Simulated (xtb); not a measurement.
**C4H7N (SMILES N[C@H]1[C@H]2C[C@@H]12): GFN-FF**

Aim: the energy change on altering one bond length of C4H7N at GFN-FF, from 2 runs. 

The results are computed with xtb 6.7.1.

12 further runs of the same task are left out: 12 set aside as unsound or not needed.

### Step 1. The structure to begin with

C4H7N has 12 atoms, charge 0, and is taken as a singlet. SMILES: `N[C@H]1[C@H]2C[C@@H]12`. Geometry: relaxed at GFN2-xTB. This is one conformer, not always the lowest.

Bond lengths: N1–C2 1.439 Å, C2–C3 1.496 Å, C3–C4 1.496 Å, C2–C5 1.496 Å, C3–C5 1.487 Å, C4–C5 1.497 Å, N1–H6 1.014 Å, N1–H7 1.014 Å, C2–H8 1.097 Å, C3–H9 1.069 Å, C4–H10 1.083 Å, C4–H11 1.080 Å, C5–H12 1.069 Å. Some angles: N1–C2–C3 119.2°, N1–C2–C5 119.2°, C3–C2–C5 59.6°, C2–C3–C4 96.6°, C2–C3–C5 60.2°, C4–C3–C5 60.2°, C3–C4–C5 59.6°, C2–C5–C3 60.2°, C2–C5–C4 96.6°, C3–C5–C4 60.2°.

### Step 2. Energy and gradient at GFN-FF

File xcontrol:

```
$chrg 0
$spin 0
$end
```

File coord:

```
$coord
     -0.320440858953     -2.525996910787      1.794540619728  n
      0.954217206630     -0.189539530300      1.237449358189  c
      1.307085765881      0.582489180655     -1.459643355922  c
     -1.434850149167      0.615786154971     -2.149525672239  c
     -0.524361205061      1.966978128600      0.162195193277  c
      0.913002279852     -3.992122027317      1.760412165918  h
     -1.128827900545     -2.454848722195      3.529913914495  h
      2.492114121373      0.330324126585      2.528037815002  h
      2.957043439814      1.120040674066     -2.493266854309  h
     -1.990372938023      1.758031111001     -3.753298439687  h
     -2.513354643014     -1.100141857973     -1.910172961294  h
     -0.711255118787      3.889018569957      0.753358216843  h
$end
```

Command:

```bash
$ xtb --gff -I xcontrol --grad -- coord > coord.out
```

Standard output:

```text
* xtb version 6.7.1
[...]
         ::                     SUMMARY                     ::
         :::::::::::::::::::::::::::::::::::::::::::::::::::::
         :: total energy              -2.011578496028 Eh    ::
         :: gradient norm              0.094686020836 Eh/a0 ::
         ::.................................................::
         :: bond energy               -2.220669168733 Eh    ::
         :: angle energy               0.114118704387 Eh    ::
         :: torsion energy             0.017166402802 Eh    ::
         :: repulsion energy           0.106020617379 Eh    ::
         :: electrostat energy        -0.021168713628 Eh    ::
         :: dispersion energy         -0.005195207995 Eh    ::
         :: HB energy                  0.000000000000 Eh    ::
         :: XB energy                  0.000000000000 Eh    ::
         :: bonded atm energy         -0.001851130240 Eh    ::
         :: external energy            0.000000000000 Eh    ::
         :: add. restraining           0.000000000000 Eh    ::
         :: total charge               0.000000000000 e     ::
[...]
molecular dipole:
                 x           y           z       tot (Debye)
 q only:        0.114       0.091       0.055       0.397
           -------------------------------------------------
          | TOTAL ENERGY               -2.011578496028 Eh   |
          | GRADIENT NORM               0.094686020836 Eh/α |
           -------------------------------------------------
########################################################################
[WARNING] Runtime exception occurred
-1- gfnff_setup: Could not read topology file.
########################################################################
[...]
```

Standard error:

```text
normal termination of xtb
```

Run time: 0.026 s. Hardware: 1 thread of Intel Xeon Platinum 8259CL at 2.50GHz (Skylake/Cascade Lake), shared host.

### Step 3. The distorted shape at the same level

File struc.xyz:

```xyz
12

N     -0.300560    -1.379376     1.031689
C      0.373960    -0.142976     0.736889
C      0.560690     0.265564    -0.690351
C     -0.890280     0.283184    -1.055421
C     -0.408470     0.998204     0.167889
H      0.352150    -2.155216     1.013629
H     -0.728340    -1.341726     1.950009
H      1.187780     0.132124     1.419839
H      1.564800     0.592700    -1.319380
H     -1.184250     0.887634    -1.904101
H     -1.461000    -0.624846    -0.928761
H     -0.507370     2.015304     0.480719
```

Command:

```bash
$ xtb struc.xyz --gfnff --grad > struc.out 2> xtb.err
```

Standard output:

```text
* xtb version 6.7.1
[...]
         ::                     SUMMARY                     ::
         :::::::::::::::::::::::::::::::::::::::::::::::::::::
         :: total energy              -2.005950497142 Eh    ::
         :: gradient norm              0.132366787497 Eh/a0 ::
         ::.................................................::
         :: bond energy               -2.203656590723 Eh    ::
         :: angle energy               0.110005582843 Eh    ::
         :: torsion energy             0.016802991875 Eh    ::
         :: repulsion energy           0.099053410600 Eh    ::
         :: electrostat energy        -0.021101382737 Eh    ::
         :: dispersion energy         -0.005191495646 Eh    ::
         :: HB energy                  0.000000000000 Eh    ::
         :: XB energy                  0.000000000000 Eh    ::
         :: bonded atm energy         -0.001863013354 Eh    ::
         :: external energy            0.000000000000 Eh    ::
         :: add. restraining           0.000000000000 Eh    ::
         :: total charge               0.000000000000 e     ::
[...]
molecular dipole:
                 x           y           z       tot (Debye)
 q only:        0.111       0.090       0.058       0.393
           -------------------------------------------------
          | TOTAL ENERGY               -2.005950497142 Eh   |
          | GRADIENT NORM               0.132366787497 Eh/α |
           -------------------------------------------------
########################################################################
[WARNING] Runtime exception occurred
-1- gfnff_setup: Could not read topology file.
########################################################################
[...]
```

Standard error:

```text
normal termination of xtb
```

Wall time 0.026 s (1 thread of Intel Xeon Platinum 8259CL at 2.50GHz (Skylake/Cascade Lake), shared host).

### Step 4. Outcome

Level: GFN-FF.

```
                                                         quantity          value
                      first shape: steric energy (arbitrary zero)    -2.01158 Eh
                 first shape: dipole moment (from atomic charges)         0.40 D
                                   first shape: dispersion energy  -13.64 kJ/mol
                            first shape: largest force on an atom     2.203 eV/Å
                  distorted shape: steric energy (arbitrary zero)    -2.00595 Eh
             distorted shape: dipole moment (from atomic charges)         0.39 D
                               distorted shape: dispersion energy  -13.63 kJ/mol
                        distorted shape: largest force on an atom     4.565 eV/Å
energy change with the C3–H9 bond stretched from 1.069 to 1.229 Å       0.153 eV
```

What this shows: With the C3–H9 bond stretched from 1.069 to 1.229 Å the energy rises by 0.15 eV (14.8 kJ/mol). The first shape isn't relaxed at this level, so the change isn't measured from a minimum. The largest force (first shape) is 2.20 eV/Å: the shape isn't a stationary point for this species at this level.
